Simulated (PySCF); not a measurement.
The electron affinity along the halogens

All values are computed (PySCF 2.14, energy differences of UHF-based or UKS calculations, no spin-orbit coupling). Values in eV. The last column holds reference values (measured affinities from photodetachment; the arrow runs from anion to atom). Unmarked ones compare directly (S terms, centres of terms, or small fine structure); those marked * lie between the lowest fine-structure levels and include a spin-orbit shift.

```
                                                                                  element                 configurations    UHF    LDA    PBE   PBE0  MP2 (valence)  MP2 (valence and next inner shell)  reference
  F (aug-cc-pCVTZ-DK with one added diffuse shell each of s, p, d, f type, spin-free X2C)            [Ne] → [He] 2s2 2p5  1.183  4.142  3.676  3.243          3.646                               3.652      3.401
 Cl (aug-cc-pCVTZ-DK with one added diffuse shell each of s, p, d, f type, spin-free X2C)            [Ar] → [Ne] 3s2 3p5  2.358  3.924  3.640  3.554          3.625                               3.633    3.613 *
I (aug-cc-pwCVTZ-DK3 with one added diffuse shell each of s, p, d, f type, spin-free X2C)       [Xe] → [Kr] 4d10 5s2 5p5  2.293  3.512  3.248  3.237          3.199                               3.290    3.059 *
  At (aug-cc-pwCVTZ-DK3 with one added diffuse shell each of s, d, f type, spin-free X2C)  [Rn] → [Xe] 4f14 5d10 6s2 6p5  2.115  3.341  3.066  3.046          2.973                               3.108    2.416 *
```

The highest occupied level of the anion is positive for F⁻ at LDA, PBE; Cl⁻ at LDA, PBE, so there the basis helps to hold the electron.

"Valence" correlates the outer s and p shells and, in groups 3 to 12 and the f block, the outer d or f shell, open or full, or the next shell where the ion has no valence electron left; the wider scheme adds the next inner shell.
